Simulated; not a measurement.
Spin states of [C2H3]+, started from a rough xTB geometry. Each multiplicity (1, 3) was relaxed separately, from its own r2SCANh/def2-TZVP geometry; that of the singlet:

```xyz
5

C      0.7533    -0.1160     0.0275
C     -0.4804     0.0749    -0.0175
H      1.8204    -0.2818     0.0663
H     -0.9067     1.0885     0.0174
H     -1.1866    -0.7654    -0.0938
```

Charge 1. Energies are electronic, without zero-point terms. Only these multiplicities were tried, both in the classical vinyl structure (H2C–CH); the H-bridged singlet, which is the lower-lying form of this ion, was not calculated. The multiplicity alone is fixed; the spatial state is the one that the search reached.

Results with frozen-core CCSD(T)/def2-TZVP (restricted for the singlet, unrestricted otherwise):

```
state    ΔE (kcal/mol)  <S²> of the reference  point group     bonding  Hessian
-------  -------------  ---------------------  -----------  ----------  -------
singlet            0.0                   0.00          C2v  same bonds  minimum
triplet           45.4                   2.01           Cs  same bonds  minimum
```

- singlet: Bond lengths (Å): C1–C2 1.264, C1–H3 1.084, C2–H4 1.102, C2–H5 1.103; angles (°): C2–C1–H3 180.0, C1–C2–H4 121.1, C1–C2–H5 120.9, H4–C2–H5 118.0.
- triplet: Distances (Å): C1–C2 1.395, C1–H3 1.090, C2–H4 1.092, C2–H5 1.095; angles (°): C2–C1–H3 136.5, C1–C2–H4 120.2, C1–C2–H5 120.7, H4–C2–H5 119.1.

singlet: The T1 diagnostic is 0.026, a warning sign for a single-reference method.
